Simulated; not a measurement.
in.yaml

```yaml
crystal:
  periodic: [false, false, false]
  atoms:
    - {symbol: Al, position_ang: [0.084376, 0.005225, -0.005002]}
    - {symbol: O, position_ang: [-0.080498, 0.013599, -1.639309]}
    - {symbol: O, position_ang: [-0.003878, -0.018825, 1.644311]}
basis:
  gaussian: {orbitals: cc-pVDZ}
magnetization: {spin_polarized: true, initial_magnetization: 1}
correlation: {method: ccsd, electrons: valence}
scf: {omitted_lower_state_checks: [cluster_reference]}
```

```sh
$ dft run in.yaml --threads 1 --pin off --events-out ev --progress --plain --max-ram 2393MiB
```

Output:

```
these checks for a lower state are left out or cut short: cluster_reference
436 factors; integrals over basis functions are off by at most 4.3e-4 eV
mean field evaluation 1: about -10650.0499 eV, gradient 3.0e1 eV
mean field evaluation 2: about -10650.0825 eV, gradient 3.0e1 eV
mean field evaluation 4: about -10654.8337 eV, gradient 4.0e0 eV
mean field evaluation 8: about -10655.2887 eV, gradient 6.9e-1 eV
mean field evaluation 16: about -10655.5301 eV, gradient 1.6e-1 eV
mean field evaluation 32: about -10655.3579 eV, gradient 8.2e-1 eV
mean field evaluation 64: about -10655.3777 eV, gradient 6.6e-5 eV
mean field evaluation 96: about -10655.4302 eV, gradient 1.2e-1 eV
mean field evaluation 128: about -10655.0192 eV, gradient 1.9e0 eV
mean field evaluation 160: about -10655.5281 eV, gradient 1.3e-1 eV
...
mean field -10655.53158428 eV, -391.5835631435 hartree, gradient 3.0e-6 eV, S^2 1.320980; 18 other end points of the search recorded, 0 dependent functions left out
7 core orbitals not correlated: weight in the atoms' cores, before any rotation towards them, 1.000 or more for the frozen orbitals, at most 0.000 for the correlated occupied ones
reference -10655.53158428 eV, -391.5835631435 hartree; 8, 7 occupied and 31, 32 virtual orbitals, 436 factors
second order -9.64372826 eV of doubles, -0.00000000 eV of singles
...
cycle  13  -11.03086015 eV  change   -1.3e-3 eV  update   7.0e-4
cycle  14  -11.03182125 eV  change   -9.6e-4 eV  update   4.6e-4
cycle  15  -11.03201636 eV  change   -2.0e-4 eV  update   2.3e-4
cycle  16  -11.03255103 eV  change   -5.3e-4 eV  update   1.4e-4
cycle  17  -11.03260731 eV  change   -5.6e-5 eV  update   4.8e-5
cycle  18  -11.03265842 eV  change   -5.1e-5 eV  update   3.0e-5
cycle  19  -11.03266390 eV  change   -5.5e-6 eV  update   2.4e-5
cycle  20  -11.03266569 eV  change   -1.8e-6 eV  update   1.9e-5
cycle  21  -11.03264226 eV  change    2.3e-5 eV  update   1.7e-5
cycle  22  -11.03263784 eV  change    4.4e-6 eV  update   1.3e-5
WARN: the results are in doubt because among natural orbitals full CI differs from the method by -0.120 eV
Total energy: -10666.56422211 eV, -391.9890051057 hartree
In doubt: among natural orbitals full CI differs from the method by -0.120 eV
Checks for a lower state left out: cluster_reference
```

The T1 diagnostic is 0.092.

Ran on 1 thread of Arm Neoverse V1, shared host: 8 s wall, 0.15 GiB peak host memory.
